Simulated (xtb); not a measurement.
# C3H3NO (SMILES C=C1N=C1O), run twice

Wanted: a single-point energy of C3H3NO, GFN2-xTB.

The results are computed with xtb 6.7.1.

### Step 1. The structure to begin with

C3H3NO: 8 atoms, total charge 0, spin state singlet. SMILES: `C=C1N=C1O`. The shape is that of a GFN2-xTB optimisation. This is one conformer, not always the lowest.

Bond lengths: C1–C2 1.307 Å, C2–N3 1.454 Å, C2–C4 1.398 Å, N3–C4 1.289 Å, C4–O5 1.296 Å, C1–H6 1.075 Å, C1–H7 1.076 Å, O5–H8 0.971 Å. Some angles: C1–C2–N3 148.0°, C1–C2–C4 158.3°, N3–C2–C4 53.7°, C2–N3–C4 60.9°, C2–C4–N3 65.4°, C2–C4–O5 150.2°, N3–C4–O5 144.4°, C2–C1–H6 121.1°, C2–C1–H7 120.8°, C4–O5–H8 111.6°.

### Step 2. The input as first written

mol.xyz

```xyz
8
start
C      0.024910     1.667010     0.049110
C      0.251800     0.379560     0.040810
N      1.218880    -0.703060     0.130270
C     -0.027830    -0.988150    -0.031940
O     -0.879320    -1.955960    -0.164150
H      0.827710     2.372010     0.169940
H     -0.973980     2.051450    -0.059620
H     -0.442160    -2.822870    -0.134410
```

On the command line:

```sh
$ xtb --scc --uhf 0 --iterations 8 -- mol.xyz > xtb.out
```

The log of the run:

```text
* xtb version 6.7.1
   ID    Z sym.   atoms
    1    6 C      1, 2, 4
    2    7 N      3
    3    8 O      5
    4    1 H      6-8

           -------------------------------------------------
          |                Calculation Setup                |
           -------------------------------------------------

          program call               : xtb --scc --uhf 0 --iterations 8 -- mol.xyz
          coordinate file            : mol.xyz
          omp threads                :                     1

           -------------------------------------------------
          |                 G F N 2 - x T B                 |
           -------------------------------------------------

[... 2 lines left out ...]
        zeta-weighting                 0.500000
[... 34 lines left out ...]
          :  -> SCF convergence          0.1000000E-05 Eh   :
          :  -> wf. convergence          0.1000000E-03 e    :
[... 12 lines left out ...]
   *** convergence criteria cannot be satisfied within 8 iterations ***
[... 16 lines left out ...]
 SCC (total)                   0 d,  0 h,  0 min,  0.003 sec
 SCC setup                      ...        0 min,  0.000 sec (  2.332%)
 Dispersion                     ...        0 min,  0.000 sec (  1.492%)
 classical contributions        ...        0 min,  0.000 sec (  0.408%)
 integral evaluation            ...        0 min,  0.001 sec ( 15.688%)
 iterations                     ...        0 min,  0.002 sec ( 45.151%)
 molecular gradient             ...        0 min,  0.001 sec ( 31.926%)
 printout                       ...        0 min,  0.000 sec (  2.806%)

########################################################################
[ERROR] Program stopped due to fatal error
-3- Single point calculation terminated
-2- xtb_calculator_singlepoint: Electronic structure method terminated
-1- scf: Self consistent charge iterator did not converge
########################################################################
```

Standard error:

```text
ERROR STOP
Error termination. Backtrace:
abnormal termination of xtb
```

Wall time 0.073 s (1 thread of Intel Xeon at 2.70GHz, shared host).

### Step 3. Diagnosis

The iterations ended before the threshold was met.

The log says `1- scf: Self consistent charge iterator did not converge`. These settings are changed for another try.

### Step 4. Try two

detailed.inp

```
$chrg 0
$spin 0
$scc
   maxiterations=12
$end
```

mol.xyz, as its differences from that of step 2:

```diff
@@ -1,3 +1,3 @@
 8
-start
+C3H3NO
 C      0.024910     1.667010     0.049110
```

On the command line:

```sh
$ xtb mol.xyz --gfn 2 --input detailed.inp --sp > mol.out 2> xtb.err
```

The log of the run:

```text
* xtb version 6.7.1
[...]
          :  # basis functions                  23          :
[...]
          :  # electrons                        26          :
[...]
          :  Hamiltonian                  GFN2-xTB          :
[...]
          :  net charge                          0          :
          :  unpaired electrons                  0          :
[...]
   *** convergence criteria satisfied after 11 iterations ***
[...]
         ::                     SUMMARY                     ::
         :::::::::::::::::::::::::::::::::::::::::::::::::::::
         :: total energy             -14.827267613835 Eh    ::
         :: gradient norm              0.000857177554 Eh/a0 ::
         :: HOMO-LUMO gap              3.650099891119 eV    ::
         ::.................................................::
         :: SCC energy               -15.034969348365 Eh    ::
         :: -> isotropic ES            0.029591650787 Eh    ::
         :: -> anisotropic ES          0.003413990856 Eh    ::
         :: -> anisotropic XC          0.008532076326 Eh    ::
         :: -> dispersion             -0.003702062168 Eh    ::
         :: repulsion energy           0.207701734530 Eh    ::
         :: add. restraining           0.000000000000 Eh    ::
         :: total charge               0.000000000000 e     ::
         :::::::::::::::::::::::::::::::::::::::::::::::::::::
[...]
        13        2.0000           -0.3847355             -10.4692 (HOMO)
        14                         -0.2505968              -6.8191 (LUMO)
[...]
     #   Z          covCN         q      C6AA      α(0)
     1   6 C        2.833    -0.129    31.288     9.166
     2   6 C        2.868     0.056    26.738     8.476
     3   7 N        1.818    -0.304    28.707     7.939
     4   6 C        2.746     0.266    22.512     7.769
     5   8 O        1.659    -0.326    19.471     5.957
     6   1 H        0.926     0.057     2.233     2.337
     7   1 H        0.926     0.047     2.358     2.401
     8   1 H        0.804     0.333     0.630     1.247
[...]
molecular dipole:
                 x           y           z       tot (Debye)
 q only:       -0.426      -0.592      -0.069
   full:       -0.623      -0.815      -0.099       2.619
molecular quadrupole (traceless):
[...]
          | TOTAL ENERGY              -14.827267613835 Eh   |
          | GRADIENT NORM               0.000857177554 Eh/α |
          | HOMO-LUMO GAP               3.650099891119 eV   |
           -------------------------------------------------
[...]
```

Standard error:

```text
normal termination of xtb
```

Wall time 0.06 s (1 thread of Intel Xeon at 2.70GHz, shared host).

### Step 5. Summary of results

Level: GFN2-xTB.

| quantity | value |
| --- | --- |
| total energy | -14.82727 Eh |
| dipole moment | 2.62 D |
| HOMO energy | -10.47 eV |
| LUMO energy | -6.82 eV |
| HOMO–LUMO gap | 3.65 eV |
| dispersion energy | -9.72 kJ/mol |
| mean polarisability (D4 model) | 45.3 bohr³ |

**Reading.** Mulliken charges run from -0.33 on O5 to +0.33 on H8.
